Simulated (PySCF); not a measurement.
carbon disulfide (CS2), SMILES S=C=S. Atoms are numbered in the order given.

```xyz
3

S      0.0000     0.0000     1.5483
C      0.0000     0.0000     0.0000
S      0.0000     0.0000    -1.5483
```
Charge 0, spin multiplicity 1.

The structure is a stationary point at PBE0-D3(BJ)/def2-TZVP.

These are PBE0/def2-TZVPD run with PySCF values and carry that method's errors.

Mulliken values depend strongly on the basis, most of all with diffuse functions as here. ESP charges are fitted to the potential on shells at 1.4 to 2.0 van der Waals radii. Atomic charges (e):

```
atom  Mulliken    IAO  meta-Löwdin  ESP fit
----  --------  -----  -----------  -------
S1       -0.34   0.13   (withheld)     0.07
C2        0.68  -0.26   (withheld)    -0.15
S3       -0.34   0.13   (withheld)     0.07
```

Problem. Fill in the missing entries. (An estimate is asked for; the answer gives what the named calculation found.)

Solution. 
- S1, meta-Löwdin: 0.09
- C2, meta-Löwdin: -0.17
- S3, meta-Löwdin: 0.09
